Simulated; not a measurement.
PBE against CCSD(T) for [chlorine]+. Each level is taken at its own relaxed geometries (where no basis is named, def2-TZVP; correlated levels with the program's default frozen cores; DFT functionals carry a dispersion term only where D3 is named; B3LYP without a tag has the VWN-RPA local term).

The structure compared is the lowest at CCSD(T) among those that both levels reach and that pass the checks made (modes over 15 cm⁻¹, clear bonding, no singlet with degenerate open orbitals and, where defined, T1 under 0.022 for singlets or 0.03 for open shells and <S²> within 0.1 of the pure value). Its geometry at CCSD(T):

```xyz
2

Cl     0.9542    -0.0064     0.0044
Cl    -0.9542     0.0064    -0.0044
```
Charge +1, spin multiplicity 2.

| quantity | B3LYP/6-31G* | PBE | r2SCAN | B3LYP (VWN5) | PBE0 | CCSD(T) | PBE − CCSD(T) |
|---|---|---|---|---|---|---|---|
| mean Cl–Cl bond of the doublet (Å) | 1.939 | 1.914 | 1.898 | 1.911 | 1.884 | 1.908 | +0.006 |
| highest mode of the doublet (cm⁻¹) | 610 | 620 | 644 | 630 | 674 | 629 | -10 |

Open shells are unrestricted. CCSD(T) started from a stationary point reached with PBE0/def2-TZVP. Multiplicity 4 is left out (borderline bonding at CCSD(T)). The multiplicity alone is fixed; the levels may sit in different spatial states. 

CCSD(T) is a level with limits of its own, so these are differences from it and not errors. Differences are taken before rounding.
Like structures have the same bonds, angles within 12° and torsions within 30°; open shells and d-metal species must also agree within 0.045 Å and 12 % in the top mode, and such a diatomic may not be both longer by over 0.015 Å and stiffer by over 3 % at one level, to screen out the grossest mismatches of electronic state.
Bonds are judged by distance (1.2 times the sum of covalent radii, 1.32 for bridging hydrogen, 1.5 where pieces are held stiffly; atoms across a flat four-ring of two O, N, S or halogen bridges, and doubly bridged s-block atoms, are not joined).
